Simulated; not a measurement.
# AlH2O: composite energy at a relaxed geometry, by script

Aim: a composite energy at a relaxed geometry, for AlH2O, run from a script.

Computed with an electronic-structure code through its Python package. The levels of theory stand in the script.

## (1) The structure

Bond lengths: O1–Al2 1.869 Å, Al2–H3 1.625 Å, Al2–H4 1.661 Å. Angles: O1–Al2–H3 120.7°, O1–Al2–H4 118.3°, H3–Al2–H4 120.9°.

No structure file is read: the coordinates are typed or built in the script.

## (2) Script

The input, composite.py:

```python
from dataclasses import dataclass
import itertools

import dft as az
from ase.data import atomic_numbers, covalent_radii
import numpy as np


@dataclass(frozen=True)
class Settings:
    basis_set: str = "def2-SVP"
    xc: str = "r2SCAN"
    vdw: str = "d4"


cfg = Settings()

geometry_ang = [
    ("O", [0.0773, -0.9412, 1.5441]),
    ("Al", [-0.0156, 0.024, -0.0537]),
    ("H", [-1.1508, -0.3192, -1.1651]),
    ("H", [1.1445, 1.1761, -0.3456]),
]
mol = az.Crystal.molecule()
for symbol, xyz in geometry_ang:
    mol = mol.atom(symbol, xyz)

calculation = (
    mol.calculation()
    .basis(gaussian=cfg.basis_set)
    .functional(cfg.xc, dispersion=cfg.vdw)
    .spin("collinear", total=1)
)
symbols = [site.symbol for site in mol.cartesian_sites]
start = np.array([site.position_ang for site in mol.cartesian_sites], dtype=float)
r = calculation.relax(force_tolerance=0.01).run().report
end = np.array(r["positions_ang"])
radius = [covalent_radii[atomic_numbers[s]] for s in symbols]
span = lambda where, i, j: np.linalg.norm(where[i] - where[j])
bonded = [(i, j) for i, j in itertools.combinations(range(len(symbols)), 2) if min(span(start, i, j), span(end, i, j)) < 1.2 * (radius[i] + radius[j])]
print("pair        before    after (A)")
for i, j in bonded:
    print(f"{symbols[i]}{i}-{symbols[j]}{j}".ljust(10), f"{span(start, i, j):8.4f} {span(end, i, j):8.4f}")
for first, second in list(itertools.combinations(bonded, 2)):
    shared = set(first) & set(second)
    if shared and symbols[(j := shared.pop())] != "H":
        i, k = sorted((set(first) | set(second)) - {j})
        u, v = end[i] - end[j], end[k] - end[j]
        angle = np.degrees(np.arccos(np.clip(u @ v / np.linalg.norm(u) / np.linalg.norm(v), -1, 1)))
        print(f"final angle {symbols[i]}{i}-{symbols[j]}{j}-{symbols[k]}{k}: {angle:.2f} deg")

minimum = az.Crystal.molecule()
for symbol, place in zip(symbols, end):
    minimum = minimum.atom(symbol, place.tolist())
at_minimum = minimum.calculation().spin("collinear", total=1)
level = lambda method, basis: at_minimum.basis(gaussian=basis).correlation(method).run().report
small, large, cluster = level("mp2", "cc-pVDZ"), level("mp2", "cc-pVTZ"), level("ccsd_t", "cc-pVDZ")
corr = lambda each: (each["free_energy_ev"] - each["reference_energy_ev"]) / 27.211386246
mp2_limit = (27 * corr(large) - 8 * corr(small)) / 19
pieces = {"HF / cc-pVTZ": large["reference_energy_ev"] / 27.211386246, "MP2 correlation, DZ-TZ limit": mp2_limit, "CCSD(T) - MP2 / cc-pVDZ": corr(cluster) - corr(small)}
for name, value in pieces.items():
    print(f"{name:32s} {value:14.6f} Ha")
print(f"{'sum':32s} {sum(pieces.values()):14.6f} Ha")
print("T1 diagnostic", round(cluster["correlation"]["coupled_cluster"]["t1_diagnostic"], 4))
```

## (3) Launch

Command:

```bash
> python composite.py
```

The log of the run:

```text
pair        before    after (A)
O0-Al1       1.8690   1.7355
Al1-H2       1.6253   1.5833
Al1-H3       1.6608   1.5831
final angle O0-Al1-H2: 116.01 deg
final angle O0-Al1-H3: 115.95 deg
final angle H2-Al1-H3: 128.05 deg
HF / cc-pVTZ                        -317.967043 Ha
MP2 correlation, DZ-TZ limit          -0.295607 Ha
CCSD(T) - MP2 / cc-pVDZ               -0.032919 Ha
sum                                 -318.295569 Ha
T1 diagnostic 0.0205
```

Run time: 30 s. Hardware: 1 thread of Arm Neoverse V1, shared host; peak memory 0.2 GiB.

## (4) How the relaxation of run 0 went

Relaxation path:

| step | E - E(step 1) (eV) | largest force component (eV/Å) |
| --- | --- | --- |
| 1 | 0.0000 | 1.9982 |
| 2 | -0.1999 | 1.1462 |
| 3 | -0.2446 | 0.1198 |
| 4 | -0.2462 | 0.0309 |
| 5 | -0.2463 | 0.0019 |

Step 1 is the start.

Before: Bond lengths: O1–Al2 1.869 Å, Al2–H3 1.625 Å, Al2–H4 1.661 Å. Angles: O1–Al2–H3 120.7°, O1–Al2–H4 118.3°, H3–Al2–H4 120.9°.

After: Bond lengths: O1–Al2 1.736 Å, Al2–H3 1.583 Å, Al2–H4 1.583 Å. Angles: O1–Al2–H3 116.0°, O1–Al2–H4 115.9°, H3–Al2–H4 128.0°.

Run 0 is this relaxation; the runs after it count from 1.

## (5) The engine's runs

One row for each of the 3 runs:

```
run    basis  method  energy (eV)  <S²>  iterations in all  CPU time (s)
  1  cc-pVDZ     mp2   -8656.8175  0.76                124          0.89
  2  cc-pVTZ     mp2   -8659.6565  0.76                 90           3.4
  3  cc-pVDZ  ccsd_t   -8657.7132  0.76                562           3.8
```

## (6) Outcome

| quantity | value |
| --- | --- |
| T1 diagnostic | 0.0205 |
| composite energy | -318.295569 Ha |
| runs compared | 3 |

In words: In CPU time, run 3 cost about 4.3 times as much as run 1. A T1 diagnostic under about 0.02 supports a single-reference treatment; this one lies above (open shells tolerate somewhat more). Run 0: The relaxation took 4 moves; the largest shift is 0.158 Å, of atom 1 (O). Caveats:
- The sum leaves out core correlation, relativity, the Hartree-Fock basis error and zero-point energy; a DZ-TZ extrapolation is rough.
- The run takes the species as open-shell (spin multiplicity 2), which needn't be its ground state.
- Inner cores stay frozen, so this is valence correlation.
- For Al to Cl the sets with a tight d function, cc-pV(X+d)Z, are usual.
